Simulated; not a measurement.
A run for the program: U-PBE/cc-pVTZ on CH3F (SMILES CF), a point of a bond scan (R = 2.431 Å).

Input:
```yaml
crystal:
  periodic: [false, false, false]
  atoms:
    - {symbol: C, position_ang: [-0.62647795, 0.09105665, 0.06073865]}
    - {symbol: F, position_ang: [1.76845008, -0.25703879, -0.17145578]}
    - {symbol: H, position_ang: [-0.90565264, -0.06687285, 1.10338236]}
    - {symbol: H, position_ang: [-0.86462950, 1.11200549, -0.24081309]}
    - {symbol: H, position_ang: [-1.14932132, -0.62077725, -0.57950621]}
basis:
  gaussian:
    orbitals: cc-pVTZ
hamiltonian:
  xc: {name: PBE}
magnetization: {spin_polarized: true, initial_magnetization: 0}
```

Give the final energy of this run.

-139.4975 hartree. Its determinant has ⟨S²⟩ = 0.19, a mixture of spin states.

How many basis functions does it have, and what does it roughly cost on one machine?

102 functions; very roughly 10 core-seconds.
